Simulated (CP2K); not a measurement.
**C2H3O (vinyloxy radical) at PM6**

Aim: the vertical doublet–quartet gap of C2H3O (vinyloxy radical) at PM6, from 2 runs. 

The results are computed with CP2K 2026.2.

**1. The system as given**

The species is C2H3O (6 atoms), meant as a doublet with charge 0. SMILES: `C=C[O]`. The coordinates come from a PBE0-D4/def2-TZVP relaxation.

Bond lengths: C1–C2 1.420 Å, C2–O3 1.226 Å, C1–H4 1.084 Å, C1–H5 1.083 Å, C2–H6 1.107 Å. Angles: C1–C2–O3 123.1°, C1–C2–H6 116.7°, O3–C2–H6 120.2°, C2–C1–H4 119.2°, C2–C1–H5 121.2°, H4–C1–H5 119.6°.

**2. Energy and gradient at PM6**

Contents of molecule.pdb:

```
HETATM    1 C    MOL A   1      -0.536   0.056  -0.481  1.00  0.00           C
HETATM    2 C    MOL A   1       0.531  -0.056   0.450  1.00  0.00           C
HETATM    3 O    MOL A   1       0.985  -1.133   0.821  1.00  0.00           O
HETATM    4 H    MOL A   1      -0.978  -0.845  -0.890  1.00  0.00           H
HETATM    5 H    MOL A   1      -0.913   1.024  -0.788  1.00  0.00           H
HETATM    6 H    MOL A   1       0.952   0.890   0.841  1.00  0.00           H
END
```

Contents of gas.inp:

```
&GLOBAL
  PROJECT_NAME gas
  RUN_TYPE ENERGY_FORCE
  PRINT_LEVEL MEDIUM
&END GLOBAL

&FORCE_EVAL
  METHOD Quickstep
  &DFT
    CHARGE 0
    MULTIPLICITY 2
    UKS T
    &QS
      METHOD PM6
      EPS_DEFAULT 1.0E-10
      &SE
        &COULOMB
          CUTOFF [angstrom] 50
          RC_RANGE [angstrom] 0
        &END COULOMB
        &EXCHANGE
          CUTOFF [angstrom] 50
          RC_RANGE [angstrom] 0
        &END EXCHANGE
      &END SE
    &END QS
    &POISSON
      PERIODIC NONE
      POISSON_SOLVER ANALYTIC
    &END POISSON
    &SCF
      SCF_GUESS ATOMIC
      EPS_SCF 1.0E-06
      MAX_SCF 50
      &OT ON
        MINIMIZER DIIS
        PRECONDITIONER FULL_ALL
      &END OT
      &OUTER_SCF
        EPS_SCF 1.0E-06
        MAX_SCF 8
      &END OUTER_SCF
    &END SCF
    &PRINT
      &MOMENTS
        PERIODIC F
        REFERENCE COM
        MAX_MOMENT 1
      &END MOMENTS
      &MO_CUBES
        NLUMO 3
        NHOMO -1
        WRITE_CUBE F
      &END MO_CUBES
      &HIRSHFELD OFF
      &END HIRSHFELD
    &END PRINT
  &END DFT
  &SUBSYS
    &CELL
      ABC [angstrom] 18 18.2 17.7
      PERIODIC NONE
    &END CELL
    &TOPOLOGY
      COORD_FILE_NAME molecule.pdb
      COORD_FILE_FORMAT PDB
      CONN_FILE_FORMAT OFF
      &CENTER_COORDINATES
      &END CENTER_COORDINATES
    &END TOPOLOGY
  &END SUBSYS
  &PRINT
    &FORCES ON
    &END FORCES
  &END PRINT
&END FORCE_EVAL
```

Command:

```
$ OMP_NUM_THREADS=1 cp2k.psmp -i gas.inp > gas.out 2>&1
```

Output:

```text
CP2K| version string:                                       CP2K version 2026.2
[...]
 GLOBAL| Method name                                                        CP2K
[...]
 GLOBAL| Run type                                                   ENERGY_FORCE
[...]
                             - Atoms:                                          6
[...]
                             - Spherical basis functions:                     15
[...]
 Number of electrons:                                                          9
[...]
     1 OT DIIS     0.15E+00    0.0     0.19246981       -18.3642403357 -1.84E+01
[...]
     4 OT DIIS     0.15E+00    0.0     0.00000082       -21.1483922643 -7.29E-10
  *** SCF run converged in     4 steps ***
  Core-core repulsion energy [eV]:                            795.02028948114059
  Core Hamiltonian energy [eV]:                              -941.06213555805311
  Two-electron integral energy [eV]:                         -858.87034754954527
  Electronic energy [eV]:                                   -1370.49730933282558
  Total energy [eV]:                                         -575.47701985168499
  Atomic reference energy [eV]:                               575.45302599265926
  Heat of formation [kcal/mol]:                                -0.55331157757373
[...]
 SE_DIPOLE| Moment [Debye]          1.41427896      -2.49212217       1.17789941
 SE_DIPOLE| Derivative [a.u.]       0.00000000       0.00000000       0.00000000
 *** WARNING in qs_scf_post_se.F:140 :: Printing of MO cube files not ***
 *** implemented for Semi-Empirical method.                           ***
 ENERGY| Total FORCE_EVAL ( QS ) energy [hartree]            -21.148392264494390
 FORCES| Atomic forces [hartree/bohr]
 FORCES|   Atom     x               y               z               |f|
 FORCES|      1 -1.90193155E-02  1.66359528E-03 -1.66443044E-02   2.53285369E-02
 FORCES|      2  2.04527734E-02  1.72080538E-04  1.78715667E-02   2.71613411E-02
 FORCES|      3 -7.30642624E-04  3.24929180E-04 -6.15901180E-04   1.00933239E-03
 FORCES|      4 -1.24137560E-03  4.39963182E-03 -9.61176972E-04   4.67136326E-03
 FORCES|      5 -5.43161442E-04 -5.95244875E-03 -5.99487850E-04   6.00716706E-03
 FORCES|      6  1.08172176E-03 -6.07788078E-04  9.49303682E-04   1.56227584E-03
 FORCES| Sum     1.66533454E-16 -2.77555756E-16 -1.11022302E-16
 FORCES| Total atomic force                                       3.42193718E-16
[...]
```

Run time: 1.1 s. Hardware: 1 thread of Arm Neoverse V1, shared host.

**3. The quartet at the same level**

molecule.pdb is that of step 2.

Contents of calc.inp:

```
&GLOBAL
  PROJECT_NAME calc
  RUN_TYPE ENERGY_FORCE
  PRINT_LEVEL MEDIUM
&END GLOBAL

&FORCE_EVAL
  METHOD QUICKSTEP
  &DFT
    CHARGE 0
    MULTIPLICITY 4
    UKS T
    &QS
      METHOD PM6
      EPS_DEFAULT 1.0E-10
      &SE
        &COULOMB
          CUTOFF [angstrom] 50
          RC_RANGE [angstrom] 0
        &END COULOMB
        &EXCHANGE
          CUTOFF [angstrom] 50
          RC_RANGE [angstrom] 0
        &END EXCHANGE
      &END SE
    &END QS
    &POISSON
      PERIODIC NONE
      POISSON_SOLVER ANALYTIC
    &END POISSON
    &SCF
      SCF_GUESS ATOMIC
      EPS_SCF 1.0E-06
      MAX_SCF 50
      &OT ON
        MINIMIZER DIIS
        PRECONDITIONER FULL_ALL
      &END OT
      &OUTER_SCF
        EPS_SCF 1.0E-06
        MAX_SCF 8
      &END OUTER_SCF
    &END SCF
    &PRINT
      &MOMENTS
        PERIODIC F
        REFERENCE COM
        MAX_MOMENT 1
      &END MOMENTS
      &MO_CUBES
        NLUMO 3
        NHOMO -1
        WRITE_CUBE F
      &END MO_CUBES
      &HIRSHFELD OFF
      &END HIRSHFELD
    &END PRINT
  &END DFT
  ! atoms, cell and kinds
  &SUBSYS
    ! vacuum box
    &CELL
      ABC [angstrom] 18 18.2 17.7
      PERIODIC NONE
    &END CELL
    &TOPOLOGY
      COORD_FILE_NAME molecule.pdb
      COORD_FILE_FORMAT PDB
      CONN_FILE_FORMAT OFF
      &CENTER_COORDINATES
      &END CENTER_COORDINATES
    &END TOPOLOGY
  &END SUBSYS
  ! extra output
  &PRINT
    &FORCES ON
    &END FORCES
  &END PRINT
&END FORCE_EVAL
```

Command:

```
$ OMP_NUM_THREADS=1 cp2k.psmp -i calc.inp > calc.out 2>&1
```

Output:

```text
CP2K| version string:                                       CP2K version 2026.2
[...]
 GLOBAL| Method name                                                        CP2K
[...]
 GLOBAL| Run type                                                   ENERGY_FORCE
[...]
                             - Atoms:                                          6
[...]
                             - Spherical basis functions:                     15
[...]
 Number of electrons:                                                         10
[...]
     1 OT DIIS     0.15E+00    0.0     0.17533035       -18.3909920600 -1.84E+01
[...]
     5 OT DIIS     0.15E+00    0.0     0.00000043       -21.0686036618 -3.01E-10
  *** SCF run converged in     5 steps ***
  Core-core repulsion energy [eV]:                            795.02028948114059
  Core Hamiltonian energy [eV]:                              -926.76066519732046
  Two-electron integral energy [eV]:                         -883.13097169429625
  Electronic energy [eV]:                                   -1368.32615104446859
  Total energy [eV]:                                         -573.30586156332799
  Atomic reference energy [eV]:                               575.45302599265926
  Heat of formation [kcal/mol]:                                49.51479194859504
[...]
 SE_DIPOLE| Moment [Debye]          0.21236197      -0.74628690       0.16953242
 SE_DIPOLE| Derivative [a.u.]       0.00000000       0.00000000       0.00000000
 *** WARNING in qs_scf_post_se.F:140 :: Printing of MO cube files not ***
 *** implemented for Semi-Empirical method.                           ***
 ENERGY| Total FORCE_EVAL ( QS ) energy [hartree]            -21.068603661842847
 FORCES| Atomic forces [hartree/bohr]
 FORCES|   Atom     x               y               z               |f|
 FORCES|      1 -3.62509373E-02  1.42463318E-03 -3.17294367E-02   4.81966512E-02
 FORCES|      2  7.07663854E-03  5.36301637E-02  7.49814648E-03   5.46122282E-02
 FORCES|      3  2.31221162E-02 -4.83330797E-02  1.90570586E-02   5.68673046E-02
 FORCES|      4  1.53671027E-03  6.02611571E-03  1.50778856E-03   6.39913864E-03
 FORCES|      5  2.70639352E-03 -6.63964301E-03  2.22508336E-03   7.50735780E-03
 FORCES|      6  1.80907874E-03 -6.10818992E-03  1.44135965E-03   6.53148281E-03
 FORCES| Sum    -3.05311332E-16  3.33066907E-16 -6.66133815E-16
 FORCES| Total atomic force                                       8.04911693E-16
[...]
```

Wall time 1.1 s (1 thread of Arm Neoverse V1, shared host).

**4. Summary of results**

At PM6:

```
                                          quantity          value
                             doublet: total energy   -21.14839 Eh
                            doublet: dipole moment         3.10 D
doublet: heat of formation at this unrelaxed shape  -0.6 kcal/mol
                 doublet: largest force on an atom     1.397 eV/Å
                             quartet: total energy   -21.06860 Eh
                            quartet: dipole moment         0.79 D
quartet: heat of formation at this unrelaxed shape  49.5 kcal/mol
                 quartet: largest force on an atom     2.924 eV/Å
  vertical energy of the quartet above the doublet       2.171 eV
```

**Reading.** At this shape the quartet lies 2.17 eV (209 kJ/mol) above the doublet. The largest force (doublet) is 1.40 eV/Å: the shape isn't a stationary point for this species at this level.
